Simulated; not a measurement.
The structure below was handed to an optimiser as a first guess. CH3(OH), start shape: square planar, trans H/H, H/O.

```xyz
6

C     -0.3705     0.0000    -0.1465
O      1.0841     0.0000    -0.1465
H      1.4940     0.0000     0.7326
H     -0.3705     1.0961    -0.1465
H     -1.4666     0.0000    -0.1465
H     -0.3705    -1.0961    -0.1465
```
Charge 0, spin multiplicity 1.

Level of theory: PBE/def2-TZVP, restricted.

After 11 energy evaluations the energy has fallen by 161.2 kcal/mol and the intended bonds are there, in a shape that is tetrahedral. The end point (Cs): first-order saddle, 306i cm⁻¹. The lowest imaginary mode moves mainly H3. The symmetry of the start probably held the run here.
Pushed off the saddle, the structure relaxes by a further 1.09 kcal/mol and now the bonds are those of the previous point, in a shape that is tetrahedral (now against before: another conformation, H–C–O–H torsions 62/180° against 0/120/121°). The end point (Cs): minimum.

Final distances C1–O2 1.426 Å, C1–H4 1.098 Å, C1–H5 1.105 Å, C1–H6 1.105 Å; angles at C1 107, 108, 108, 109, 113, 113°.

Bonds are judged by distance (1.2 times the sum of covalent radii, 1.32 for bridging hydrogen, 1.5 where pieces are held stiffly; atoms across a flat four-ring of two O, N, S or halogen bridges, and doubly bridged s-block atoms, are not joined).
